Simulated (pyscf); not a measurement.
PySCF, gas phase, ωB97X-D3(BJ)/def2-SVP geometries.

Q: For the elementary gas-phase step HS–Ti(Cl)(Cl)–Cl + H₂ → H₂S + Cl–TiH(Cl)–Cl (singlet surface; S–Ti, H–H broken, H–S, H–Ti formed), what barrier and reaction energy does PBE/def2-TZVP give, measured from the separated reactants?

A: ΔE‡ = 25.2 kcal/mol, ΔE = +27.8 kcal/mol. ωB97M-D3(BJ)/def2-TZVP gives 29.4 kcal/mol and +21.7 kcal/mol. Zero-point energy shifts the barrier by +2.5 kcal/mol. It is a four-centre exchange, with an imaginary mode of 859i cm⁻¹. On the product side the descent ends in an adduct with a S–Ti contact, 12.7 kcal/mol under the separated species and 14.5 kcal/mol under the saddle at ωB97X-D3(BJ)/def2-TZVP. At PBE the saddle lies under the separated products, which points to a path from their complex (located at ωB97X-D3(BJ) alone), and parting the products costs more than the saddle. What is counted as broken (S–Ti) persists as a longer contact in the product adduct; parting that adduct is a step of its own. At the saddle there is also a short H–Ti contact that neither side keeps. One saddle was located; it need not be the lowest between these sides.
